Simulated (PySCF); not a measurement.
One ligand Y is varied and pulled off as a radical: Zn(NH2)1–Y. Gas-phase values, no solvent. One relaxed conformer stands for each flexible species; it need not be the lowest. Multiplicities are imposed; where one is given, others were not computed. Strings in code marks are SMILES.

Level of theory: PBE-D3(BJ)/def2-TZVP // TPSS-D3(BJ)/def2-SVP (PySCF). 

| species | coordination number | charge on the central atom (Mulliken) (e) |
|---|---|---|
| Y = N(CH3)2 ([Zn(NH2)(N(CH3)2)]) | ? | 0.20 |
| Y = SH ([Zn(NH2)(SH)]) | 2 | 0.34 |
| free radical OH (`[OH]`) | – | – |
| free radical CH3 (`[CH3]`) | – | – |

What belongs in the gaps?


- Y = N(CH3)2 ([Zn(NH2)(N(CH3)2)]), coordination number: 2
